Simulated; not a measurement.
Born–Oppenheimer molecular dynamics of AlH$_{3}$O$_{2}$ (6 atoms, charge 0, multiplicity 1). It starts at the highest image of a converged band. Of that band: Neighbouring images differ by up to 1.6 eV, so the band resolves the path poorly. A vibrational analysis at the climbing image gives one clearly imaginary mode, 1421i cm⁻¹: a first-order saddle point.

Theory: RKS PBE0-D4/cc-pVDZ.

```
ensemble                      : NVE (velocity Verlet)
time step                     : 0.5 fs
steps asked                   : 200
starting velocities drawn for : 300 K
seed                          : 5629
```

First frame:

```xyz
6
Properties=species:S:1:pos:R:3
Al -0.188 0.022 0.508
H 1.167 -0.110 1.548
O 1.651 -0.070 0.252
H 2.206 -0.771 -0.141
O -1.101 -0.419 -0.900
H -2.062 -0.451 -0.911
```

Question: How far do the bonds stretch over the last three quarters of this one trajectory? (Pairs bonded in most of those frames.)

Answer: 
```tsv
bond	mean (Å)	spread (Å)	shortest	longest
Al1–H2	1.754	0.172	1.43	1.97
Al1–O3	1.773	0.124	1.58	1.94
Al1–O5	1.747	0.078	1.61	1.87
O3–H4	0.970	0.021	0.93	1.01
O5–H6	0.968	0.006	0.96	0.98
```

Mean temperature of the second half: 2956 K. The conserved energy stayed within 0.41 meV per atom of its start (net change -0.21 meV per atom), so the integration is sound. The kinetic energy rose, since the run started high on the potential surface and went downhill. A run of 0.1 ps of so small a system gives no equilibrium averages. The orbitals stay closed-shell, which can raise the energy where a bond breaks towards radicals; this wasn't checked here.

Run time: 5 min on 1 thread of Arm Neoverse V1 (shared host), peak memory 0.094 GiB.
